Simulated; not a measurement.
Born–Oppenheimer molecular dynamics of BFH3N (6 atoms, charge 0, multiplicity 1). It goes on from the last frame of an earlier run, with new velocities.

The calculation used RKS PBE/cc-pVDZ.

```
ensemble        : NVT, Nosé–Hoover chain
time step       : 0.25 fs
steps asked     : 250
set temperature : 1000 K
thermostat      : time constant 100 fs, chain length 5
seed            : 562766
```

Frames 0.5 fs apart, positions in Å, forces in eV/Å.

Velocities at 20 fs (Å/ps):

```
B 0.73 -12.45 -1.32
F -0.54 4.34 -0.99
N -5.17 2.56 -0.29
H 13.61 -24.38 8.33
H 24.65 40.26 -1.88
H 35.95 0.35 30.40
```

```xyz
6
Properties=species:S:1:pos:R:3:forces:R:3 time_fs=20 energy_less_start_eV=0.111 T=791
B 0.002 0.038 -0.080 2.60 -0.94 1.40
F -0.034 -0.659 1.162 -0.47 0.87 -1.71
N 1.346 0.003 -0.739 -4.42 0.52 1.38
H 2.139 -0.580 -0.437 -0.26 0.59 -0.62
H 1.191 0.614 -1.541 1.57 -0.33 -0.59
H -0.992 0.729 -0.451 0.98 -0.71 0.13
6
Properties=species:S:1:pos:R:3:forces:R:3 time_fs=20.5 energy_less_start_eV=0.071 T=868
B 0.003 0.031 -0.081 2.75 -0.87 1.43
F -0.034 -0.657 1.162 -0.45 0.75 -1.63
N 1.343 0.004 -0.739 -3.87 0.35 1.21
H 2.146 -0.591 -0.433 -0.70 0.94 -0.78
H 1.206 0.634 -1.543 1.55 -0.59 -0.23
H -0.973 0.728 -0.436 0.72 -0.58 0.01
6
Properties=species:S:1:pos:R:3:forces:R:3 time_fs=21 energy_less_start_eV=0.034 T=940
B 0.004 0.025 -0.081 2.90 -0.81 1.45
F -0.035 -0.654 1.161 -0.42 0.63 -1.54
N 1.340 0.006 -0.739 -3.36 0.23 0.99
H 2.150 -0.600 -0.432 -1.04 1.20 -0.89
H 1.223 0.652 -1.545 1.49 -0.84 0.11
H -0.952 0.726 -0.420 0.43 -0.42 -0.12
6
Properties=species:S:1:pos:R:3:forces:R:3 time_fs=21.5 energy_less_start_eV=-0.003 T=1011
B 0.006 0.018 -0.081 3.05 -0.76 1.46
F -0.035 -0.652 1.160 -0.39 0.49 -1.44
N 1.336 0.007 -0.739 -2.89 0.17 0.76
H 2.153 -0.607 -0.432 -1.26 1.37 -0.94
H 1.245 0.668 -1.547 1.38 -1.05 0.41
H -0.931 0.723 -0.405 0.11 -0.22 -0.25
6
Properties=species:S:1:pos:R:3:forces:R:3 time_fs=22 energy_less_start_eV=-0.043 T=1089
B 0.009 0.011 -0.080 3.17 -0.71 1.46
F -0.035 -0.649 1.159 -0.36 0.35 -1.32
N 1.331 0.009 -0.738 -2.46 0.15 0.53
H 2.152 -0.610 -0.435 -1.36 1.44 -0.94
H 1.270 0.682 -1.548 1.23 -1.22 0.65
H -0.908 0.719 -0.391 -0.22 -0.02 -0.39
6
Properties=species:S:1:pos:R:3:forces:R:3 time_fs=22.5 energy_less_start_eV=-0.088 T=1177
B 0.012 0.004 -0.080 3.24 -0.65 1.45
F -0.036 -0.647 1.157 -0.32 0.20 -1.18
N 1.326 0.010 -0.738 -2.07 0.16 0.29
H 2.148 -0.609 -0.440 -1.36 1.42 -0.88
H 1.297 0.693 -1.547 1.04 -1.33 0.83
H -0.887 0.716 -0.377 -0.55 0.20 -0.51
6
Properties=species:S:1:pos:R:3:forces:R:3 time_fs=23 energy_less_start_eV=-0.139 T=1274
B 0.016 -0.003 -0.078 3.25 -0.55 1.41
F -0.036 -0.644 1.156 -0.27 0.03 -1.02
N 1.320 0.011 -0.737 -1.72 0.20 0.06
H 2.141 -0.606 -0.448 -1.24 1.31 -0.77
H 1.327 0.701 -1.544 0.82 -1.38 0.94
H -0.867 0.713 -0.365 -0.84 0.39 -0.62
6
Properties=species:S:1:pos:R:3:forces:R:3 time_fs=23.5 energy_less_start_eV=-0.192 T=1378
B 0.021 -0.010 -0.077 3.16 -0.41 1.33
F -0.037 -0.642 1.154 -0.23 -0.14 -0.85
N 1.315 0.013 -0.736 -1.43 0.26 -0.15
H 2.130 -0.599 -0.457 -1.02 1.10 -0.61
H 1.360 0.705 -1.539 0.58 -1.37 0.99
H -0.848 0.711 -0.354 -1.07 0.55 -0.70
6
Properties=species:S:1:pos:R:3:forces:R:3 time_fs=24 energy_less_start_eV=-0.243 T=1476
B 0.026 -0.018 -0.075 2.96 -0.19 1.23
F -0.038 -0.639 1.153 -0.18 -0.31 -0.66
N 1.308 0.015 -0.736 -1.20 0.35 -0.36
H 2.118 -0.589 -0.467 -0.68 0.79 -0.41
H 1.393 0.706 -1.532 0.33 -1.29 0.96
H -0.833 0.710 -0.345 -1.22 0.64 -0.76
6
Properties=species:S:1:pos:R:3:forces:R:3 time_fs=24.5 energy_less_start_eV=-0.284 T=1555
B 0.033 -0.025 -0.073 2.62 0.10 1.09
F -0.038 -0.637 1.151 -0.14 -0.49 -0.46
N 1.302 0.016 -0.735 -1.04 0.46 -0.54
H 2.104 -0.578 -0.479 -0.25 0.40 -0.17
H 1.427 0.704 -1.522 0.07 -1.14 0.86
H -0.820 0.710 -0.338 -1.27 0.66 -0.78
6
Properties=species:S:1:pos:R:3:forces:R:3 time_fs=25 energy_less_start_eV=-0.306 T=1597
B 0.039 -0.032 -0.071 2.17 0.47 0.93
F -0.039 -0.634 1.149 -0.10 -0.67 -0.24
N 1.296 0.018 -0.735 -0.93 0.57 -0.71
H 2.089 -0.565 -0.490 0.26 -0.06 0.10
H 1.462 0.700 -1.511 -0.17 -0.92 0.69
H -0.810 0.713 -0.332 -1.24 0.61 -0.76
6
Properties=species:S:1:pos:R:3:forces:R:3 time_fs=25.5 energy_less_start_eV=-0.302 T=1590
B 0.046 -0.040 -0.069 1.61 0.90 0.74
F -0.040 -0.632 1.147 -0.05 -0.85 -0.01
N 1.289 0.020 -0.735 -0.83 0.66 -0.84
H 2.075 -0.553 -0.502 0.80 -0.55 0.37
H 1.496 0.693 -1.498 -0.39 -0.65 0.47
H -0.803 0.716 -0.328 -1.12 0.48 -0.72
```

Of the whole run (62 fs, mean temperature of the second half 977 K): The conserved energy stayed within 0.17 meV per atom of its start (net change 0.11 meV per atom), so the integration is sound. A run of 0.062 ps of so small a system gives no equilibrium averages.

Time of the run: 6.4 min on 1 thread of Arm Neoverse N1, on a shared host, peak memory 0.089 GiB.
